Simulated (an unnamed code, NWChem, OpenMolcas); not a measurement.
## How methods differ on C2HF3 (trifluoroethylene)

C2HF3: 6 atoms, total charge 0, spin state singlet. SMILES: `FC=C(F)F`. The coordinates come from a PBE0-D4/def2-TZVP relaxation.

Each level gives the HOMO–LUMO gap (eV). The values are calculated.

```json
{"level": "SVWN5/def2-SVPD", "kind": "LDA", "program": "OpenMolcas", "value (eV)": "5.59"}
{"level": "BLYP/def2-SVPD", "kind": "GGA", "program": "unnamed code", "value (eV)": "5.62", "CPU time": "8.2 s"}
{"level": "revPBE/def2-SVPD", "kind": "GGA", "program": "OpenMolcas", "value (eV)": "5.69"}
{"level": "TPSS/def2-SVPD", "kind": "meta-GGA", "program": "OpenMolcas", "value (eV)": "5.88"}
{"level": "BHLYP/def2-SVPD", "kind": "global hybrid", "program": "unnamed code", "value (eV)": "10.03", "CPU time": "10 s"}
{"level": "CAM-B3LYP/def2-SVPD", "kind": "range-separated hybrid", "program": "unnamed code", "value (eV)": "10.30", "CPU time": "9.8 s"}
{"level": "wB97X/def2-SVPD", "kind": "range-separated hybrid", "program": "NWChem", "value (eV)": "12.58"}
{"level": "B2PLYP/def2-SVPD", "kind": "double hybrid", "program": "OpenMolcas", "value (eV)": "10.16"}
```

The values span 5.59 to 12.58 eV. Orbital gaps aren't excitation energies, and those of double hybrids come from the SCF part alone; they tend to grow with the share of exact exchange. CPU times are rough (shared hosts, several kinds of processor): they show what a rung costs within a factor of a few.

Hardware used for the timed runs behind this: one thread of various Arm Neoverse and Intel Xeon processors. The machines were shared, and the unnamed code was a development build.
